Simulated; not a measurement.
C3H5ClO can be A, `C/C(O)=C/Cl`, or B, `ClC1CCO1`.

Program: an electronic-structure code. Geometries: PBE0-D4/def2-TZVP. ΔE: electronic, gas phase. CBS: MP2 limit from def2 TZ/QZ plus the TZ coupled-cluster correction, frozen cores. DFT in def2-TZVPP. B3LYP here is the variant with VWN-RPA as its local correlation; programs differ in this. Each species was taken in one conformer, which may not be the lowest.

Problem. Which isomer does CCSD(T)/CBS put lower? Give the gap. (An estimate is asked.)

Solution. The calculation gave: A, by 16.4 kcal/mol.

Problem. Give E(B) − E(A) in kcal/mol with HF/def2-TZVPP, BLYP-D4, ωB97M-V, PBE-D4, B3LYP, CCSD(T)/def2-SVP, LDA (SPW92). (An estimate is asked.)

Solution. The calculation gave: HF/def2-TZVPP 16.1, BLYP-D4 19.0, ωB97M-V 15.2, PBE-D4 16.2, B3LYP 18.2, CCSD(T)/def2-SVP 15.5, LDA (SPW92) 16.0. None reverses the order clearly.

Problem. Does the order hold for the free energy at 298.15 K (harmonic terms from PBE0-D4)? (An estimate is asked.)

Solution. The program gave: Yes: G(B) − G(A) = +17.9 kcal/mol, for one conformer each.

Largest T1 diagnostic: 0.012.

From PBE to PBE0 (25 % exact exchange), in def2-TZVPP and without D4, E(B) − E(A) moves by −1.2 kcal/mol. Leaving LDA and LC-ωPBE aside and taking each functional with its dispersion term where it has one, the values, not all of them listed here, spread over 6.2 kcal/mol, from ωB97X-V to BLYP-D4.

Wall-clock times of runs on species here (10 atoms): BLYP-D4/def2-TZVPP single point (2 runs), 1.1 to 1.2 s each; PBE0-D4/def2-TZVPP single point (2 runs), 1.6 to 1.9 s each; wB97M-V/def2-TZVPP single point (2 runs), 5.5 to 6 s each; PBE0-D4/def2-TZVP vibrational analysis (2 runs), 79 to 89 s each. They ran on 4 threads of Intel Xeon 6975P-C. The hosts were shared, and the program was a development build.
